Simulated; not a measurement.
Consider the hydrogenolysis of a C–C bond: `CC1(S)C=N1` + H₂ → `SC1C=N1` + CH₄.

Isolated molecules relaxed with PBE0-D4/def2-TZVP; ΔE leaves out vibrations. CBS: MP2 limit from def2 TZ/QZ plus the TZ coupled-cluster correction, frozen cores. This one scheme is used for every species. Functionals use def2-TZVPP. B3LYP here is the variant with VWN-RPA as its local correlation; programs differ in this. One conformer a species, not always the lowest.

`CC1(S)C=N1`:

```xyz
10

C    -0.309    0.291   -1.262
C    -0.071   -0.102    0.166
S    -0.506   -1.826    0.448
C     0.816    0.596    1.048
N    -0.386    0.890    1.259
H    -1.355    0.124   -1.535
H     0.318   -0.296   -1.939
H    -0.079    1.348   -1.402
H    -0.222   -1.837    1.758
H     1.795    0.812    1.460
```

H₂:

```xyz
2

H     0.251    0.233    0.149
H    -0.251   -0.233   -0.149
```

`SC1C=N1`:

Cartesian coordinates in Å:
```
S -0.036 1.443 0.922
C -0.083 -0.207 0.260
C 0.686 -0.546 -0.907
N -0.525 -0.441 -1.181
H -1.316 1.482 1.327
H -0.359 -0.979 0.972
H 1.632 -0.752 -1.391
```

CH₄:

```xyz
5

C     0.000    0.000    0.000
H     0.461   -0.984    0.076
H    -1.084   -0.106    0.005
H     0.314    0.477   -0.928
H     0.309    0.613    0.846
```

| level | ΔE (kJ/mol) | difference from CCSD(T)/CBS |
| --- | --- | --- |
| PBE-D4 | -52.7 | 0.6 |
| r2SCAN-D4 | -54.6 | -1.3 |
| PBE0-D4 | -56.2 | -2.9 |
| B3LYP-D4 | -58.2 | -4.9 |
| ωB97X-V | -56.8 | -3.5 |
| ωB97M-V | -57.2 | -3.9 |
| B2PLYP | -62.4 | -9.1 |
| PBE | -59.4 | -6.1 |
| r2SCAN | -56.3 | -3.0 |
| PBE0 | -62.0 | -8.7 |
| B3LYP | -69.0 | -15.7 |
| HF/def2-TZVPP | -78.4 | -25.1 |
| MP2/def2-TZVPP | -49.7 | 3.6 |
| SCS-MP2/def2-TZVPP | -55.2 | -1.9 |
| CCSD/def2-TZVPP | -61.0 | -7.7 |
| CCSD(T)/def2-TZVPP | -56.0 | -2.7 |
| HF/def2-QZVPP | -78.0 | -24.7 |
| MP2/def2-QZVPP | -48.0 | 5.3 |
| SCS-MP2/def2-QZVPP | -53.7 | -0.4 |
| HF/CBS(def2) | -78.0 | -24.7 |
| MP2/CBS(def2) | -46.9 | 6.4 |
| CCSD/CBS(def2) | -58.3 | -5.0 |
| CCSD(T)/CBS | -53.3 | 0 |

Largest T1 diagnostic among the species: 0.012.

The D4 term adds +10.7 kJ/mol with B3LYP and +5.8 kJ/mol with PBE0; it sums over pairs of atoms, weighted by their polarisabilities, and B3LYP, whose exchange is more repulsive, gets the larger term. In def2-TZVPP, CCSD(T) changes the Hartree–Fock value by +22.4 kJ/mol (the triples alone add +5.0 kJ/mol) and MP2 changes it by +28.8 kJ/mol.

CCSD(T)/CBS has its own doubt, a few kJ/mol and more with outer-core shells, so smaller differences from it don't rank the levels.

Wall-clock times of runs on species here (2 to 10 atoms): B97M-V/def2-TZVPP single point (3 runs), 0.15 to 8 s each on 2 threads; PBE0-D4/def2-TZVPP single point (4 runs), 0.05 to 2.3 s each on 2 to 4 threads; PBE0-D4/def2-TZVP vibrational analysis (3 runs), 0.15 to 76 s each on 2 threads; wB97X-V/def2-TZVPP single point (4 runs), 0.15 to 6.5 s each on 2 to 4 threads; PBE0-D4/def2-TZVP relaxation (4 runs), 0.15 to 18 s each on 2 to 4 threads; CCSD(T)/def2-TZVPP single point (4 runs), 0.1 to 74 s each on 2 to 4 threads. They ran on Arm Neoverse V1 or Arm Neoverse V2 (where recorded). Some hosts were shared, so the times are rough. The program was a development build.
